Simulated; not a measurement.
A short molecular-dynamics run on C₅H₈, SMILES `CC1(C)C=C1`.

```yaml
crystal:
  periodic: [false, false, false]
  atoms:
    - {symbol: C, position_ang: [-1.440158, -0.007457, -0.183720]}
    - {symbol: C, position_ang: [0.051675, 0.085964, 0.053197]}
    - {symbol: C, position_ang: [0.812846, -1.113059, -0.469664]}
    - {symbol: C, position_ang: [0.572519, 0.840396, 1.239607]}
    - {symbol: C, position_ang: [0.716620, 1.428990, 0.100009]}
    - {symbol: H, position_ang: [-1.956840, 0.871935, 0.204737]}
    - {symbol: H, position_ang: [-1.663867, -0.090513, -1.252626]}
    - {symbol: H, position_ang: [-1.860670, -0.893562, 0.303614]}
    - {symbol: H, position_ang: [0.468214, -2.036262, 0.008289]}
    - {symbol: H, position_ang: [1.883455, -1.012409, -0.282965]}
    - {symbol: H, position_ang: [0.664099, -1.233200, -1.548060]}
    - {symbol: H, position_ang: [0.710882, 0.845658, 2.308774]}
    - {symbol: H, position_ang: [1.061725, 2.278919, -0.466391]}
basis:
  gaussian: {orbitals: def2-SVP}
magnetization: {spin_polarized: true, initial_magnetization: 0}
hamiltonian: {xc: {name: revPBE}}
md: {timestep: 0.5 fs, n_steps: 50, ensemble: nve, temperature: 1500, initial_velocities: maxwell_boltzmann, seed: 613}
```

```sh
$ dft run in.yaml --threads 4 --pin off --events-out ev --progress --plain --max-ram 10444MiB
```

```csv
step,time (fs),potential energy (eV),kinetic (eV),T (K),conserved (eV)
0,0.0,-5307.7729,2.1328,1500,-5305.6401
1,0.5,-5307.7663,2.1263,1495,-5305.6400
2,1.0,-5307.7118,2.0721,1457,-5305.6398
3,1.5,-5307.6136,1.9742,1388,-5305.6394
4,2.0,-5307.4778,1.8388,1293,-5305.6389
5,2.5,-5307.3121,1.6738,1177,-5305.6383
6,3.0,-5307.1262,1.4885,1047,-5305.6377
7,3.5,-5306.9310,1.2941,910,-5305.6369
8,4.0,-5306.7389,1.1028,776,-5305.6361
9,4.5,-5306.5626,0.9271,652,-5305.6354
10,5.0,-5306.4128,0.7778,547,-5305.6350
11,5.5,-5306.2971,0.6624,466,-5305.6348
12,6.0,-5306.2190,0.5841,411,-5305.6348
13,6.5,-5306.1771,0.5420,381,-5305.6352
14,7.0,-5306.1670,0.5315,374,-5305.6356
15,7.5,-5306.1825,0.5466,384,-5305.6359
16,8.0,-5306.2186,0.5825,410,-5305.6361
17,8.5,-5306.2726,0.6365,448,-5305.6361
18,9.0,-5306.3444,0.7083,498,-5305.6361
19,9.5,-5306.4339,0.7976,561,-5305.6363
20,10.0,-5306.5388,0.9022,634,-5305.6367
21,10.5,-5306.6532,1.0160,715,-5305.6372
22,11.0,-5306.7686,1.1308,795,-5305.6378
23,11.5,-5306.8755,1.2371,870,-5305.6384
24,12.0,-5306.9643,1.3254,932,-5305.6390
25,12.5,-5307.0261,1.3867,975,-5305.6394
26,13.0,-5307.0536,1.4139,994,-5305.6397
27,13.5,-5307.0430,1.4034,987,-5305.6396
28,14.0,-5306.9962,1.3571,954,-5305.6391
29,14.5,-5306.9213,1.2830,902,-5305.6383
30,15.0,-5306.8314,1.1941,840,-5305.6373
31,15.5,-5306.7426,1.1063,778,-5305.6363
32,16.0,-5306.6701,1.0345,728,-5305.6356
33,16.5,-5306.6255,0.9903,696,-5305.6352
34,17.0,-5306.6145,0.9791,689,-5305.6353
35,17.5,-5306.6355,0.9998,703,-5305.6358
36,18.0,-5306.6815,1.0451,735,-5305.6365
37,18.5,-5306.7418,1.1046,777,-5305.6372
38,19.0,-5306.8055,1.1679,821,-5305.6377
39,19.5,-5306.8647,1.2268,863,-5305.6379
40,20.0,-5306.9152,1.2773,898,-5305.6380
41,20.5,-5306.9558,1.3178,927,-5305.6380
42,21.0,-5306.9853,1.3472,947,-5305.6382
43,21.5,-5307.0013,1.3630,959,-5305.6384
44,22.0,-5307.0007,1.3622,958,-5305.6385
45,22.5,-5306.9810,1.3426,944,-5305.6385
46,23.0,-5306.9422,1.3038,917,-5305.6384
47,23.5,-5306.8851,1.2468,877,-5305.6383
48,24.0,-5306.8109,1.1727,825,-5305.6382
49,24.5,-5306.7208,1.0828,762,-5305.6381
50,25.0,-5306.6175,0.9798,689,-5305.6377
```

Velocities are drawn at the set temperature; a run this short doesn't reach equilibrium.

Frames (Å, forces in eV/Å):

```xyz
13
time=0.0 fs
C    -1.440   -0.007   -0.184    0.011    0.018    0.011
C     0.052    0.086    0.053   -0.160   -0.282   -0.166
C     0.813   -1.113   -0.470    0.010    0.019    0.011
C     0.573    0.840    1.240   -0.032   -0.365    1.156
C     0.717    1.429    0.100    0.233    0.720   -0.947
H    -1.957    0.872    0.205   -0.318    0.443    0.189
H    -1.664   -0.091   -1.253   -0.155   -0.041   -0.546
H    -1.861   -0.894    0.304   -0.254   -0.447    0.242
H     0.468   -2.036    0.008   -0.150   -0.498    0.229
H     1.883   -1.012   -0.283    0.572    0.006    0.075
H     0.664   -1.233   -1.548   -0.051   -0.092   -0.559
H     0.711    0.846    2.309    0.080   -0.013    0.680
H     1.062    2.279   -0.466    0.214    0.532   -0.375
13
time=2.0 fs
C    -1.423   -0.010   -0.185   -0.643   -0.406   -1.294
C     0.066    0.062    0.082   -0.074    0.972   -0.920
C     0.818   -1.087   -0.469    0.128   -1.437    0.263
C     0.550    0.829    1.258    0.746    1.427   -0.919
C     0.710    1.440    0.074   -0.186   -0.746    1.708
H    -1.818    0.963    0.158   -0.722   -0.299    0.284
H    -1.744   -0.125   -1.300    0.753    0.219    1.186
H    -1.829   -0.933    0.295   -0.377    0.483    0.267
H     0.312   -1.988   -0.063    0.574   -0.463    0.355
H     1.926   -1.100   -0.331   -0.407   -0.004    0.125
H     0.565   -1.201   -1.513    0.164    0.115   -1.256
H     0.748    0.855    2.330   -0.068   -0.060    0.268
H     1.051    2.276   -0.535    0.110    0.199   -0.065
13
time=4.0 fs
C    -1.408   -0.013   -0.190   -1.120   -0.021   -1.118
C     0.080    0.040    0.107   -0.149    2.029   -1.417
C     0.823   -1.067   -0.468   -0.475   -3.359   -0.894
C     0.531    0.822    1.273    1.462    2.593   -1.547
C     0.704    1.449    0.053   -0.260   -1.240    3.018
H    -1.706    1.041    0.122   -0.930   -1.347    0.171
H    -1.796   -0.151   -1.307    1.243    0.336    1.501
H    -1.811   -0.956    0.297   -0.435    1.075    0.288
H     0.178   -1.956   -0.121    1.500   -0.038    0.228
H     1.954   -1.187   -0.375   -1.175    0.162    0.180
H     0.473   -1.165   -1.521    0.769    0.350   -0.374
H     0.783    0.863    2.360   -0.310   -0.121   -0.527
H     1.045    2.280   -0.604   -0.121   -0.419    0.489
13
time=6.0 fs
C    -1.397   -0.016   -0.199   -0.809    0.410   -0.004
C     0.093    0.025    0.128   -0.362    2.618   -1.706
C     0.827   -1.056   -0.470   -1.473   -4.237   -2.092
C     0.515    0.823    1.284    1.885    3.078   -1.823
C     0.696    1.453    0.041   -0.261   -1.478    3.578
H    -1.630    1.070    0.093   -1.190   -1.586    0.192
H    -1.803   -0.165   -1.260    1.142    0.238    0.476
H    -1.810   -0.939    0.310   -0.518    1.047    0.428
H     0.101   -1.927   -0.170    1.908   -0.028    0.195
H     1.940   -1.269   -0.411   -0.998    0.332    0.275
H     0.411   -1.116   -1.543    1.325    0.376    0.484
H     0.806    0.866    2.372   -0.436   -0.123   -0.793
H     1.034    2.270   -0.656   -0.212   -0.649    0.790
13
time=8.0 fs
C    -1.388   -0.018   -0.208    0.201    0.420    1.937
C     0.105    0.019    0.144   -0.581    2.622   -1.824
C     0.826   -1.059   -0.478   -2.226   -3.655   -2.368
C     0.506    0.834    1.289    1.898    2.939   -2.189
C     0.688    1.453    0.041   -0.309   -1.749    3.762
H    -1.599    1.042    0.071   -1.403   -0.716    0.353
H    -1.768   -0.171   -1.198    0.420   -0.128   -1.681
H    -1.829   -0.883    0.340   -0.589    0.604    0.565
H     0.094   -1.900   -0.211    1.521   -0.507    0.275
H     1.890   -1.338   -0.437    0.079    0.316    0.358
H     0.397   -1.054   -1.550    1.409    0.207    0.492
H     0.814    0.865    2.356   -0.335   -0.034   -0.302
H     1.016    2.236   -0.679   -0.085   -0.320    0.622
13
time=10.0 fs
C    -1.378   -0.019   -0.210    0.593   -0.376    2.364
C     0.116    0.021    0.154   -0.810    2.010   -1.749
C     0.819   -1.074   -0.493   -1.741   -1.975   -1.672
C     0.503    0.855    1.287    1.632    2.262   -2.129
C     0.678    1.448    0.053   -0.284   -1.735    3.316
H    -1.622    0.989    0.063   -1.448    0.804    0.479
H    -1.715   -0.181   -1.196    0.084   -0.357   -2.189
H    -1.870   -0.805    0.390   -0.480    0.122    0.387
H     0.142   -1.895   -0.241    0.336   -1.383    0.425
H     1.844   -1.395   -0.449    1.104    0.274    0.401
H     0.437   -0.983   -1.540    0.987   -0.020   -0.305
H     0.808    0.862    2.329   -0.118    0.099    0.506
H     0.995    2.191   -0.680    0.144    0.277    0.166
13
time=12.0 fs
C    -1.367   -0.021   -0.206   -0.472   -0.569    0.674
C     0.123    0.029    0.158   -1.140    0.895   -1.524
C     0.806   -1.094   -0.514   -0.092   -0.863   -0.406
C     0.505    0.882    1.278    1.382    1.040   -0.368
C     0.668    1.437    0.075    0.126   -0.704    1.402
H    -1.698    0.962    0.072   -0.948    1.014    0.090
H    -1.657   -0.203   -1.268    0.383   -0.108    0.162
H    -1.928   -0.721    0.454   -0.057   -0.219   -0.193
H     0.204   -1.940   -0.256   -0.579   -1.609    0.303
H     1.835   -1.440   -0.446    0.840    0.593    0.377
H     0.513   -0.913   -1.543    0.417   -0.235   -1.162
H     0.798    0.863    2.320   -0.087    0.222    0.650
H     0.978    2.155   -0.673    0.226    0.542   -0.006
13
time=14.0 fs
C    -1.358   -0.025   -0.199   -1.945    0.555   -0.068
C     0.127    0.039    0.157   -1.489   -0.361   -1.225
C     0.792   -1.118   -0.537    0.826   -1.129    0.209
C     0.512    0.913    1.269    1.125   -0.697    3.061
C     0.659    1.424    0.101    0.915    1.318   -2.051
H    -1.808    0.969    0.083    0.209   -0.155   -0.625
H    -1.586   -0.230   -1.337    0.263    0.106    1.852
H    -1.988   -0.646    0.510    0.497   -0.501   -0.784
H     0.248   -2.041   -0.261   -0.322   -0.179   -0.322
H     1.857   -1.462   -0.429   -0.115    0.981    0.283
H     0.607   -0.853   -1.585    0.160   -0.635   -0.646
H     0.784    0.873    2.333   -0.232    0.341    0.053
H     0.970    2.139   -0.664    0.106    0.356    0.263
13
time=16.0 fs
C    -1.354   -0.026   -0.192   -2.682    1.354    0.002
C     0.127    0.049    0.152   -1.649   -1.247   -0.815
C     0.781   -1.146   -0.558    1.279   -1.010    0.030
C     0.522    0.941    1.269    0.716   -2.246    5.544
C     0.652    1.416    0.121    1.515    2.842   -4.899
H    -1.912    0.973    0.071    1.146   -0.750   -0.955
H    -1.506   -0.253   -1.339   -0.198    0.092    1.945
H    -2.029   -0.589    0.538    0.816   -0.822   -0.974
H     0.280   -2.150   -0.278    0.028    1.246   -0.801
H     1.875   -1.448   -0.401   -0.677    0.993    0.188
H     0.706   -0.817   -1.650   -0.074   -1.121    0.620
H     0.761    0.895    2.349   -0.246    0.404   -0.261
H     0.966    2.136   -0.647    0.026    0.264    0.376
13
time=18.0 fs
C    -1.359   -0.024   -0.185   -2.295    1.603    0.699
C     0.121    0.055    0.145   -1.487   -1.427   -0.297
C     0.774   -1.177   -0.580    1.551    0.004    0.001
C     0.534    0.963    1.286    0.323   -2.628    4.321
C     0.650    1.416    0.126    1.457    2.471   -4.518
H    -1.973    0.951    0.025    1.395   -0.467   -0.837
H    -1.434   -0.274   -1.272   -0.714   -0.234    0.442
H    -2.041   -0.565    0.530    0.699   -1.178   -0.632
H     0.312   -2.214   -0.324   -0.007    1.566   -0.804
H     1.870   -1.397   -0.366   -0.554    0.634    0.172
H     0.803   -0.823   -1.693   -0.420   -1.250    1.195
H     0.730    0.933    2.358   -0.064    0.361    0.242
H     0.964    2.145   -0.616    0.117    0.546    0.014
13
time=20.0 fs
C    -1.371   -0.016   -0.176   -1.110    1.218    1.589
C     0.110    0.057    0.137   -1.055   -1.021    0.132
C     0.772   -1.207   -0.602    1.601    1.647    0.432
C     0.548    0.976    1.317    0.097   -2.028    0.491
C     0.652    1.423    0.117    1.006    0.865   -1.631
H    -1.984    0.913   -0.053    0.827    0.538   -0.407
H    -1.388   -0.305   -1.191   -0.948   -0.813   -1.798
H    -2.027   -0.585    0.499    0.274   -1.371    0.018
H     0.342   -2.222   -0.399   -0.389    0.649   -0.377
H     1.845   -1.323   -0.323    0.026    0.106    0.277
H     0.883   -0.876   -1.693   -0.651   -0.865    0.734
H     0.696    0.984    2.376    0.112    0.277    0.910
H     0.966    2.175   -0.585    0.210    0.799   -0.370
13
time=22.0 fs
C    -1.387   -0.005   -0.162   -0.042   -0.650    0.304
C     0.096    0.055    0.129   -0.524   -0.408    0.245
C     0.775   -1.232   -0.622    1.701    3.257    1.638
C     0.561    0.983    1.349    0.050   -1.254   -2.198
C     0.658    1.434    0.103    0.748   -0.194    0.905
H    -1.964    0.896   -0.147   -0.187    1.607    0.047
H    -1.377   -0.364   -1.170   -0.844   -0.605   -1.383
H    -2.002   -0.655    0.467    0.060   -0.880    0.323
H     0.357   -2.208   -0.489   -0.892   -0.921    0.241
H     1.820   -1.244   -0.271    0.353   -0.408    0.329
H     0.940   -0.960   -1.669   -0.549   -0.047   -0.665
H     0.665    1.046    2.426    0.099    0.156    0.368
H     0.976    2.233   -0.566    0.028    0.348   -0.155
13
time=24.0 fs
C    -1.403    0.003   -0.147   -0.302   -2.122   -1.706
C     0.081    0.052    0.122    0.015    0.162    0.074
C     0.784   -1.247   -0.636    1.420    3.114    2.761
C     0.575    0.985    1.375   -0.019   -0.585   -3.117
C     0.666    1.444    0.091    0.666   -0.480    2.308
H    -1.949    0.934   -0.239   -0.281    0.845    0.409
H    -1.399   -0.444   -1.197   -0.636    0.381    0.529
H    -1.974   -0.757    0.446    0.166    0.360    0.115
H     0.340   -2.223   -0.570   -0.652   -0.844    0.629
H     1.807   -1.181   -0.206    0.101   -0.858    0.081
H     0.977   -1.047   -1.668   -0.263    0.614   -1.513
H     0.639    1.114    2.487    0.059   -0.092   -0.869
H     0.986    2.304   -0.552   -0.276   -0.495    0.300
13
time=25.0 fs
C    -1.411    0.006   -0.141   -0.678   -2.159   -2.339
C     0.073    0.050    0.119    0.274    0.407   -0.039
C     0.790   -1.251   -0.641    1.082    2.457    2.558
C     0.582    0.986    1.384   -0.097   -0.332   -3.373
C     0.671    1.448    0.088    0.590   -0.588    2.747
H    -1.945    0.969   -0.280   -0.029   -0.078    0.648
H    -1.419   -0.481   -1.207   -0.502    0.771    1.073
H    -1.957   -0.806    0.438    0.170    0.952    0.027
H     0.321   -2.244   -0.602   -0.216   -0.096    0.746
H     1.802   -1.160   -0.172   -0.072   -1.026   -0.120
H     0.991   -1.082   -1.688   -0.224    0.713   -1.071
H     0.626    1.147    2.508    0.071   -0.228   -1.272
H     0.987    2.334   -0.542   -0.368   -0.792    0.416
```

It took 46 s on 4 threads of an INTEL XEON PLATINUM 8581C on a shared host, with 0.46 GiB of host memory at the peak.

Hardware for the timed run behind this: 4 threads of Intel Xeon Platinum 8581C. The machine was shared with other jobs. The program was a development build.
